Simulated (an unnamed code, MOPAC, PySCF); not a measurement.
Pair of molecules: C2H2 (SMILES C#C) (first 4 atoms) with C2H2 (SMILES C#C); geometry from B3LYP-D3(BJ)/def2-TZVP.
(charge 0, multiplicity 1):
```xyz
8

C      0.738    -0.131    -0.667
C     -0.435     0.098    -0.750
H      1.779    -0.334    -0.595
H     -1.475     0.301    -0.825
C     -0.109     0.011     3.013
C     -0.194     0.020     4.208
H     -0.034     0.003     1.951
H     -0.270     0.027     5.267
```

Counterpoise-corrected where a basis set is named; no monomer relaxation. Rows marked so take none.

Frozen-core correlation. CBS(a, b) extrapolates the correlation energy as X⁻³ and adds the Hartree–Fock energy of set b. Rows in 3-21G, 6-311+G**, 6-31G*, STO-3G carry no dispersion term and start afresh at each structure (6-31G* with six Cartesian d functions). MP2/6-31G* freezes PySCF's default core. The state reached by PM3 isn't checked.

The values were computed with the unnamed code; MOPAC for PM3 (differences of heats of formation); PySCF for 3-21G rows, 6-311+G** rows, 6-31G* rows, STO-3G rows, the dispersion terms. Values without a source in brackets are computed.

Other levels give for the interaction energy: PBE/def2-TZVPPD -50.9; B3LYP/def2-TZVPPD -28.5; B3LYP-D3(BJ)/def2-TZVPPD -71.3; wB97M-V/def2-TZVPPD -63.6; MP2/CBS(aug-cc-pVTZ, aug-cc-pVQZ) + ΔCCSD(T)/aug-cc-pVDZ -64.5 meV.

Common cheap choices:

```json
[
 {"level": "PM3", "interaction energy (meV)": "-38.5", "less -64.5 (MP2/CBS(aug-cc-pVTZ, aug-cc-pVQZ) + ΔCCSD(T)/aug-cc-pVDZ)": "26.1"},
 {"level": "HF/STO-3G (no counterpoise)", "interaction energy (meV)": "-19.0", "less -64.5 (MP2/CBS(aug-cc-pVTZ, aug-cc-pVQZ) + ΔCCSD(T)/aug-cc-pVDZ)": "45.5"},
 {"level": "HF/6-31G*", "interaction energy (meV)": "-25.6", "less -64.5 (MP2/CBS(aug-cc-pVTZ, aug-cc-pVQZ) + ΔCCSD(T)/aug-cc-pVDZ)": "38.9"},
 {"level": "B3LYP/3-21G (no counterpoise)", "interaction energy (meV)": "-84.5", "less -64.5 (MP2/CBS(aug-cc-pVTZ, aug-cc-pVQZ) + ΔCCSD(T)/aug-cc-pVDZ)": "-20.0"},
 {"level": "B3LYP/6-31G* (no counterpoise)", "interaction energy (meV)": "-70.0", "less -64.5 (MP2/CBS(aug-cc-pVTZ, aug-cc-pVQZ) + ΔCCSD(T)/aug-cc-pVDZ)": "-5.5"},
 {"level": "B3LYP/6-311+G** (no counterpoise)", "interaction energy (meV)": "-32.0", "less -64.5 (MP2/CBS(aug-cc-pVTZ, aug-cc-pVQZ) + ΔCCSD(T)/aug-cc-pVDZ)": "32.5"},
 {"level": "M06-2X/6-31G* (no counterpoise)", "interaction energy (meV)": "-84.8", "less -64.5 (MP2/CBS(aug-cc-pVTZ, aug-cc-pVQZ) + ΔCCSD(T)/aug-cc-pVDZ)": "-20.3"},
 {"level": "MP2/6-31G*", "interaction energy (meV)": "-45.0", "less -64.5 (MP2/CBS(aug-cc-pVTZ, aug-cc-pVQZ) + ΔCCSD(T)/aug-cc-pVDZ)": "19.5"}
]
```
